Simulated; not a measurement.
Ideal-gas functions of AlH₃O₂ (`[OH][AlH][OH]`) at 400 K and 1 bar, from a frequency run at PBE0-D4/def2-TZVP.

Molar mass 62.0 g/mol, point group C2v (symmetry number 2), electronic degeneracy 1, moments of inertia 16.644, 76.873, 93.517 u Å². Harmonic wavenumbers (cm⁻¹, unscaled): 249, 299, 356, 513, 538, 613, 674, 811, 918, 2007, 3975, 3977.

Use S(trans) = R[1.5 ln M + 2.5 ln T − 1.1517]; rotational temperatures θ = 24.2544 K / I; S(rot) = R[ln(√π/σ · √(T³/θAθBθC)) + 1.5]; for each mode x = 1.438777 ν̃/T, S = R[x/(eˣ − 1) − ln(1 − e⁻ˣ)] and H = RT x/(eˣ − 1); 1 cm⁻¹ = 0.0119627 kJ/mol; R = 8.31446 J/(mol·K).

Task: By hand: the entropy, in J/(mol·K).

Result: Translation 166.4. Rotation: θ = 1.4572, 0.3155, 0.2594 K, giving 95.0. Vibration, mode by mode: 9.50, 8.10, 6.80, 4.31, 4.01, 3.24, 2.73, 1.85, 1.36, 0.05, 0.00, 0.00, in all 42.0. Electronic 0.0. Sum 303.4 J/(mol·K).

Task: By hand: H − E and G − E in kJ/mol, counted from the electronic energy.

Result: Zero-point energy ½ × 14930 × 0.0119627 = 89.3; thermal vibration 10.5; translation, rotation and pV give 4 RT = 13.3. H − E = 113.1 kJ/mol, and G − E = 113.1 − 400 × 303.4/1000 = -8.3 kJ/mol.

Vibration gives 14 % of the entropy. The sum counts one conformer and one mirror image; others add a mixing term.

Wall times of runs on this molecule (6 atoms): PBE0-D4/def2-TZVP relaxation, 2.6 s; PBE0-D4/def2-TZVP vibrational analysis, 11 s. They ran on 4 threads of Intel Xeon 6975P-C. The hosts were shared, so the times are rough. The program was a development build.
